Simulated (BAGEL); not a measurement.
# C2H3Cl3 (1,1,2-trichloroethane) at HF/3-21G (density fitting with cc-pvqz-jkfit)

What is the energy change on altering one bond length of C2H3Cl3 (1,1,2-trichloroethane) at HF/3-21G (density fitting with cc-pvqz-jkfit)? 

The calculation is run with BAGEL 1.2.2.

6 further runs of the same task are left out: 6 that didn't finish.

## (1) The structure to begin with

C2H3Cl3 has 8 atoms, charge 0, and is taken as a singlet. SMILES: `ClCC(Cl)Cl`. The shape is that of a PBE0-D4/def2-TZVP optimisation. This is one conformer, not always the lowest.

Bond lengths: Cl1–C2 1.772 Å, C2–C3 1.510 Å, C3–Cl4 1.765 Å, C3–Cl5 1.776 Å, C2–H6 1.089 Å, C2–H7 1.089 Å, C3–H8 1.087 Å. Some angles: Cl1–C2–C3 111.2°, C2–C3–Cl4 111.9°, C2–C3–Cl5 107.9°, Cl4–C3–Cl5 110.9°, Cl1–C2–H6 107.7°, Cl1–C2–H7 108.5°, C3–C2–H6 109.1°, C3–C2–H7 110.4°, C2–C3–H8 111.7°, Cl4–C3–H8 107.2°.

## (2) The energy at HF/3-21G (density fitting with cc-pvqz-jkfit)

Input file calc.json:

```json
{ "bagel": [

{
  "title": "molecule",
  "basis": "3-21g",
  "df_basis": "cc-pvqz-jkfit",
  "angstrom": "true",
  "geometry": [
    { "atom": "Cl", "xyz": [      -1.675740,      -1.047510,       0.874310 ] },
    { "atom": "C", "xyz": [      -0.760160,       0.199870,       0.011480 ] },
    { "atom": "C", "xyz": [       0.694480,      -0.183730,      -0.121540 ] },
    { "atom": "Cl", "xyz": [       1.509660,      -0.229700,       1.442780 ] },
    { "atom": "Cl", "xyz": [       1.472470,       0.987920,      -1.205610 ] },
    { "atom": "H", "xyz": [      -1.194200,       0.300290,      -0.982150 ] },
    { "atom": "H", "xyz": [      -0.857800,       1.138580,       0.554200 ] },
    { "atom": "H", "xyz": [       0.811260,      -1.165710,      -0.573470 ] }
  ]
},

{ "title": "hf" },

{ "title": "print", "file": "orbitals.molden", "orbitals": "true" }

]}
```

On the command line:

```sh
$ BAGEL_NUM_THREADS=1 BAGEL calc.json > calc.out
```

Output:

```text
* using 1 threads per process

  ===============================================================
  ===============================================================

  *** Geometry ***

  { "atom" : "Cl", "xyz" : [     -3.166690,     -1.979507,      1.652206 ] },
  { "atom" : "C", "xyz" : [     -1.436494,      0.377700,      0.021694 ] },
  { "atom" : "C", "xyz" : [      1.312377,     -0.347199,     -0.229677 ] },
  { "atom" : "Cl", "xyz" : [      2.852844,     -0.434070,      2.726459 ] },
  { "atom" : "Cl", "xyz" : [      2.782565,      1.866898,     -2.278273 ] },
  { "atom" : "H", "xyz" : [     -2.256711,      0.567466,     -1.855995 ] },
  { "atom" : "H", "xyz" : [     -1.621007,      2.151604,      1.047286 ] },
  { "atom" : "H", "xyz" : [      1.533059,     -2.202873,     -1.083701 ] },

  Number of auxiliary basis functions:      809

  Since a DF basis is specified, we compute 2- and 3-index integrals:
    o Being stored without compression. Storage requirement is 0.026 GB

  Number of basis functions:       63
  Number of electrons      :       66

    * METHOD: MOLECULE                             0.66

  *** RHF ***

  === Nuclear Repulsion ===
   342.3267611201

      * DIIS with orbital gradients will be used.

  === RHF iteration (3-21g) ===
      0      -1448.82785270          0.01249728           0.19
      1      -1448.89740354          0.00746738           0.15
      2      -1448.91711813          0.00101378           0.14
      3      -1448.91803226          0.00017405           0.16
      4      -1448.91806915          0.00004560           0.18
      5      -1448.91807212          0.00001180           0.18
      6      -1448.91807229          0.00000319           0.18
      7      -1448.91807230          0.00000095           0.19
      8      -1448.91807230          0.00000024           0.14
      9      -1448.91807230          0.00000010           0.18
     10      -1448.91807230          0.00000003           0.19
     11      -1448.91807230          0.00000001           0.18
    * SCF iteration converged.

    * Permanent dipole moment:
           (    0.320694,    -0.114196,     0.599894) a.u.

    * METHOD: HF                                   2.34

    * METHOD: PRINT                                0.01

  ===============================================================
```

It took 3.3 s on 1 thread of Arm Neoverse V2, shared host; peak memory 0.15 GiB.

## (3) The distorted shape, same level

Input file input.json:

```json
{ "bagel": [

{
  "title": "molecule",
  "basis": "3-21g",
  "df_basis": "cc-pvqz-jkfit",
  "angstrom": true,
  "geometry": [
    { "atom": "Cl", "xyz": [      -1.815876,       0.130865,       1.416626 ] },
    { "atom": "C", "xyz": [      -0.900296,       1.378245,       0.553796 ] },
    { "atom": "C", "xyz": [       0.554344,       0.994645,       0.420776 ] },
    { "atom": "Cl", "xyz": [       1.369524,       0.948675,       1.985096 ] },
    { "atom": "Cl", "xyz": [       1.332334,       2.166295,      -0.663294 ] },
    { "atom": "H", "xyz": [      -1.334336,       1.478665,      -0.439834 ] },
    { "atom": "H", "xyz": [      -0.997936,       2.316955,       1.096516 ] },
    { "atom": "H", "xyz": [       0.811260,      -1.165710,      -0.573470 ] }
  ]
},

{ "title": "hf" },

{ "title": "print", "file": "orbitals.molden", "orbitals": true }

]}
```

On the command line:

```sh
$ BAGEL_NUM_THREADS=1 BAGEL input.json > input.out
```

Output:

```text
* using 1 threads per process

  ===============================================================
  ===============================================================

  *** Geometry ***

  { "atom" : "Cl", "xyz" : [     -3.431508,      0.247299,      2.677035 ] },
  { "atom" : "C", "xyz" : [     -1.701313,      2.604506,      1.046523 ] },
  { "atom" : "C", "xyz" : [      1.047558,      1.879607,      0.795151 ] },
  { "atom" : "Cl", "xyz" : [      2.588025,      1.792736,      3.751288 ] },
  { "atom" : "Cl", "xyz" : [      2.517746,      4.093704,     -1.253444 ] },
  { "atom" : "H", "xyz" : [     -2.521530,      2.794272,     -0.831166 ] },
  { "atom" : "H", "xyz" : [     -1.885826,      4.378410,      2.072115 ] },
  { "atom" : "H", "xyz" : [      1.533059,     -2.202873,     -1.083701 ] },

  Number of auxiliary basis functions:      809

  Since a DF basis is specified, we compute 2- and 3-index integrals:
    o Being stored without compression. Storage requirement is 0.026 GB

  Number of basis functions:       63
  Number of electrons      :       66

    * METHOD: MOLECULE                             0.70

  *** RHF ***

  === Nuclear Repulsion ===
   337.1841737526

      * DIIS with orbital gradients will be used.

  === RHF iteration (3-21g) ===
      0      -1448.57812593          0.01500249           0.18
      1      -1448.63134473          0.01334100           0.19
      2      -1448.69410945          0.00149262           0.17
      3      -1448.69619651          0.00044945           0.12
      4      -1448.69638672          0.00016788           0.18
      5      -1448.69642339          0.00004188           0.18
      6      -1448.69642589          0.00001360           0.18
      7      -1448.69642610          0.00000330           0.18
      8      -1448.69642612          0.00000091           0.15
      9      -1448.69642612          0.00000047           0.13
     10      -1448.69642612          0.00000018           0.18
     11      -1448.69642612          0.00000004           0.18
     12      -1448.69642612          0.00000002           0.18
     13      -1448.69642612          0.00000001           0.18
    * SCF iteration converged.

    * Permanent dipole moment:
           (    0.303463,    -0.427625,     0.434437) a.u.

    * METHOD: HF                                   2.65

    * METHOD: PRINT                                0.01

  ===============================================================
```

Run time: 3.6 s. Hardware: 1 thread of Arm Neoverse V2, shared host; peak memory 0.15 GiB.

## (4) Outcome

At HF/3-21G (density fitting with cc-pvqz-jkfit):

| quantity | value |
| --- | --- |
| first shape: total energy | -1448.91807 Eh |
| first shape: dipole moment | 1.75 D |
| first shape: HOMO energy | -12.30 eV |
| first shape: LUMO energy | 3.96 eV |
| first shape: HOMO–LUMO gap | 16.27 eV |
| distorted shape: total energy | -1448.69643 Eh |
| distorted shape: dipole moment | 1.73 D |
| distorted shape: HOMO energy | -9.54 eV |
| distorted shape: LUMO energy | -0.78 eV |
| distorted shape: HOMO–LUMO gap | 8.76 eV |
| energy change with the C3–H8 bond stretched from 1.087 to 2.392 Å | 6.031 eV |

In words: One bond (distorted shape) is far stretched, which a spin-restricted single reference describes badly; a broken-symmetry solution may lie lower. With the C3–H8 bond stretched from 1.087 to 2.392 Å the energy rises by 6.03 eV (582 kJ/mol). The first shape isn't relaxed at this level, so the change isn't measured from a minimum. A restricted reference can't describe the breaking bond well at this length.
